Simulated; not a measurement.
BC, quartet: the ladder up to UCCSDT(Q)

Geometry: that of the BC, doublet, kept fixed.

```json
{"atom": "B", "x (Å)": "0.0000", "y (Å)": "0.0000", "z (Å)": "0.0000"}
{"atom": "C", "x (Å)": "0.0000", "y (Å)": "0.0000", "z (Å)": "1.4889"}
```

Basis cc-pVTZ. Correlated methods freeze the noble-gas cores, which leaves 7 electrons in 58 orbitals. Prefix R: restricted or restricted open-shell reference; prefix U: unrestricted. Active spaces: valence = (7e, 8o) chosen from the atoms' valence shells.

Full CI isn't at hand for all of this; UCCSDT(Q) serves as the reference, and is uncertain by about the last step of the cluster series. The frozen core follows each run's orbitals, which can shift R against U totals by a few meV.

Coupled cluster chose its determinant by trial CCSD, here up to 0.34 eV above the lowest Hartree–Fock solution of its kind, and MP2 stands on that determinant too.

The UHF ⟨S²⟩ is 3.755 and the ⟨S²⟩ of the determinant under UCCSD is 3.768. The T1 diagnostic (RCCSD) is 0.0589 and the largest doubles amplitude (RCCSD) is 0.113. The T1 diagnostic (UCCSD) is 0.0674.

From what is known of these methods and the diagnostics, rank them by the size of their error in total energy against UCCSDT(Q) in cc-pVTZ, smallest first (an estimate: the text doesn't fix the numbers).
A. RCCSDT
B. RCCSD
C. RMP2
D. CASSCF (valence space)
E. RCCSDT(Q)

E (0.3 kJ/mol), A (2.8 kJ/mol), B (38.8 kJ/mol), C (112.0 kJ/mol), D (322.5 kJ/mol).

All errors are against UCCSDT(Q) in cc-pVTZ. T1 is large (0.059) while the doubles stay small, which points to orbital relaxation. Within each family the higher level lies nearer, as is usual though not guaranteed.

Natural occupations of CASSCF (valence space) about the gap: 1.975 1.898 1.032 0.976 0.976 0.061 0.061 0.021; effectively unpaired electrons, Σ n²(2−n)², 3.07.

Timing: 72 timed runs behind this (inputs of 2 atoms) took 0.15 to 52 s of wall time each (median 1.8 s), on one thread of AMD EPYC 9R45. Of these: CCSD(T)/cc-pVTZ (8 runs), 1.5 to 9 s each; CCSDT(Q)/cc-pVTZ (8 runs), 7 to 52 s each. Launch command: `dft run in.yaml --threads 1 --pin off --events-out ev --progress --plain --max-ram 2393MiB`. The times give a sense of scale, and aren't a controlled comparison. The hosts were shared with other jobs. The program was a development build.
